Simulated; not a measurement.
The input, for the program:

```yaml
crystal:
  periodic: [false, false, false]
  atoms:
    - {symbol: Zr, position_ang: [0.000000, 0.000000, 0.000000]}
    - {symbol: Cl, position_ang: [0.000000, 0.000000, 3.068000]}
basis:
  gaussian: {orbitals: def2-TZVPP}
total_charge: 1
magnetization: {spin_polarized: false}
correlation: {method: ccsdt_q, electrons: outside_noble_gas}
```

```sh
$ dft run in.yaml --threads 2 --pin off --events-out ev --progress --plain --max-ram 24576MiB --backend cuda --devices 0, --max-vram 18GiB
```

Log:

```
1135 factors; integrals over basis functions are off by at most 2.0e-7 eV
mean field evaluation 1: about -13749.9754 eV, gradient 4.3e1 eV
mean field evaluation 2: about -13749.9791 eV, gradient 4.3e1 eV
mean field evaluation 4: about -13756.8443 eV, gradient 1.5e1 eV
mean field evaluation 8: about -13759.9922 eV, gradient 3.3e0 eV
mean field evaluation 16: about -13760.5585 eV, gradient 5.9e-3 eV
mean field evaluation 32: about -13761.0905 eV, gradient 4.6e-2 eV
mean field evaluation 64: about -13749.9754 eV, gradient 4.3e1 eV
mean field evaluation 96: about -13760.4433 eV, gradient 1.8e-6 eV
mean field evaluation 128: about -13761.0905 eV, gradient 3.9e-4 eV
mean field evaluation 160: about -13760.7394 eV, gradient 3.7e0 eV
...
mean field -13761.09051809 eV, -505.7107489378 hartree, gradient 2.5e-6 eV, S^2 0.000000; 17 other end points of the search recorded, 0 dependent functions left out; unrestricted orbitals would lower it
...
determinant -13761.09051809 eV, -505.7107489378 hartree, with singles and doubles -13768.16189863 eV, -505.9706173793 hartree
determinant -13760.55853377 eV, -505.6911988745 hartree, with singles and doubles -13767.83136493 eV, -505.9584704897 hartree
determinant -13760.44332072 eV, -505.6869648729 hartree, with singles and doubles -13767.48904941 eV, -505.9458906265 hartree
determinant -13760.43727046 eV, -505.6867425302 hartree, with singles and doubles -13767.51942419 eV, -505.9470068792 hartree
determinant -13761.09051809 eV, -505.7107489378 hartree, with singles and doubles -13768.33820619 eV, -505.9770965627 hartree
determinant -13760.55853377 eV, -505.6911988745 hartree, with singles and doubles -13768.32366479 eV, -505.9765621760 hartree
...
unrestricted determinant -13762.13878735 eV, -505.7492721225 hartree, S^2 0.9946
9 core orbitals not correlated: weight in the atoms' cores, before any rotation towards them, 0.999 or more for the frozen orbitals, at most 0.000 for the correlated occupied ones
reference -13761.09051809 eV, -505.7107489378 hartree; 5, 5 occupied and 84, 84 virtual orbitals, 1135 factors
second order -6.27749713 eV of doubles, -0.00000000 eV of singles
...
cycle   4  -7.72400238 eV  change    3.1e-7 eV  update   6.7e-7
cycle   5  -7.72400249 eV  change   -1.1e-7 eV  update   6.4e-7
cycle   6  -7.72400320 eV  change   -7.1e-7 eV  update   5.9e-7
cycle   7  -7.72400414 eV  change   -9.4e-7 eV  update   5.4e-7
cycle   8  -7.72400460 eV  change   -4.6e-7 eV  update   4.6e-7
cycle   9  -7.72400519 eV  change   -5.9e-7 eV  update   3.8e-7
cycle  10  -7.72400584 eV  change   -6.5e-7 eV  update   3.4e-7
cycle  11  -7.72400666 eV  change   -8.2e-7 eV  update   2.7e-7
cycle  12  -7.72400699 eV  change   -3.3e-7 eV  update   1.9e-7
cycle  13  -7.72400733 eV  change   -3.4e-7 eV  update   2.1e-7
perturbative correction -0.08699447 eV, -0.0031969878 hartree
WARN: these amplitudes may be one of several solutions (largest doubles amplitude 0.55, level shift 0.00 eV)
Total energy: -13768.90151989 eV, -505.9977979592 hartree
```

The T1 diagnostic is 0.035.

Ran on 2 threads of AMD EPYC 7R13 with a shared H100 80 GB, shared host: 47 s wall, 0.97 GiB peak host memory.
